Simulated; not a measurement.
Harmonic frequencies (cm⁻¹) at PBE0-D4/def2-TZVP from the program: 365, 427, 516, 581, 894, 983, 1138, 1221, 1372, 1983, 3363, 3389.

(1) Which molecule is it?
A. `FC1=CN1`
B. `N#CCF`
C. `N=C=CF`
D. `FC1C=N1`

Results:

(1) A.

Wall-clock times of runs on species here: PBE0-D4/def2-TZVP vibrational analysis (4 runs), 23 to 44 s each. They ran on 2 threads of various Arm Neoverse and Intel Xeon processors (where recorded). Some shared hosts; development build.
